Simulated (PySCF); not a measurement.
Gas-phase reaction: B₂H₆ + 6 Cl + 2 N₂H₂ → 2 BCl₃.NH₃ + 2 NH₂

Energies from PySCF, thermal terms from the rigid-rotor harmonic-oscillator model, ideal gas at 1 bar. † marks an energy on the PBE0/def2-TZVP geometry and frequencies; other levels use their own. MP2 and CCSD(T) freeze the core. 6-31G* has spherical d functions here. Open shells (unrestricted): Cl (multiplicity 2, electronic degeneracy 6), NH₂ (multiplicity 2); the rest are closed-shell singlets. Spin-orbit splitting is ignored; it lowers the true energy and changes the entropy of Cl. B3LYP is the form with VWN-RPA correlation. Adducts (BCl₃.NH₃) have no counterpoise correction, and HF, PBE, BLYP, B3LYP and PBE0 lack dispersion. BCl₃.NH₃: computed as isolated molecules; such fragments, hydroxides, amides, oligomers or adducts are transient or little studied in the gas. MP2 isn't extrapolated to the basis-set limit; its ΔH°(298 K) is -1875.1 kJ in def2-SVP and -1972.9 kJ in def2-TZVPP. CCSD(T) isn't extrapolated to the basis-set limit; its ΔH°(298 K) is -1770.7 kJ in def2-SVP and -1842.8 kJ in def2-TZVPP. The harmonic model lacks anharmonicity and excited electronic states, which grow with temperature; levels with a mode under 35 cm⁻¹ are left out. Internal rotation in BCl₃.NH₃ is treated as a harmonic vibration of one conformer, which makes the entropy rough.

```tsv
level	ΔE electronic, kJ	ΔH°(298 K), kJ	ΔS°(298 K), J/K	ΔG°(1800 K), kJ
B3LYP/6-31G*	-1769	-1740	-626	-632
CCSD(T)/def2-TZVPP†	-1873	-1843	-627	-734
HF/def2-TZVP†	-1569	-1539	-627	-430
M06-2X/def2-TZVP†	-1944	-1913	-627	-804
MP2/def2-SVP†	-1906	-1875	-627	-766
PBE/def2-SVP	-1962	-1933	-618	-839
PBE/def2-TZVP†	-1919	-1888	-627	-779
LDA/def2-TZVP†	-2221	-2191	-627	-1081
ωB97X-V/def2-TZVP†	-1924	-1894	-627	-785
```
ΔH° is lowest at LDA/def2-TZVP† and highest at HF/def2-TZVP†. No reference value is set beside these.
